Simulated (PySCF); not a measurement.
Gas-phase reaction: 2 (CH3)2SiF2 ⇌ 2 SiH2F2 + C4H8 (isobutene)

Energies from PySCF, thermal terms from the rigid-rotor harmonic-oscillator model, ideal gas at 1 bar. † marks an energy on the PBE0/def2-TZVP geometry and frequencies; other levels use their own. CCSD(T) freezes the core. 6-31G* has spherical d functions here. All species are closed-shell singlets. B3LYP is the form with VWN-RPA correlation. CCSD(T) isn't extrapolated to the basis-set limit. The harmonic model lacks anharmonicity and excited electronic states, which grow with temperature; levels with a mode under 35 cm⁻¹ are left out. Internal rotation in (CH3)2SiF2, C4H8 (isobutene) is treated as a harmonic vibration of one conformer, which makes the entropy rough.

ΔH° and ΔS° at 298 K: B3LYP/def2-TZVP† 266 kJ, 138 J/K; BLYP/def2-TZVP† 248 kJ, 138 J/K; CCSD(T)/def2-SVP† 250 kJ, 138 J/K; HF/6-31G* 264 kJ, 140 J/K.

With the heat capacities included, give log10 K (1 bar) at 800, 1000, 1200, 1800, 2500 K from B3LYP/def2-TZVP†, BLYP/def2-TZVP†, CCSD(T)/def2-SVP†, HF/6-31G*.


```tsv
T (K)	B3LYP/def2-TZVP†	BLYP/def2-TZVP†	CCSD(T)/def2-SVP†	HF/6-31G*
800	-10.6	-9.4	-9.6	-10.4
1000	-7.3	-6.3	-6.5	-7.1
1200	-5.1	-4.3	-4.4	-5.0
1800	-1.5	-1.0	-1.0	-1.4
2500	0.5	0.8	0.8	0.5
```
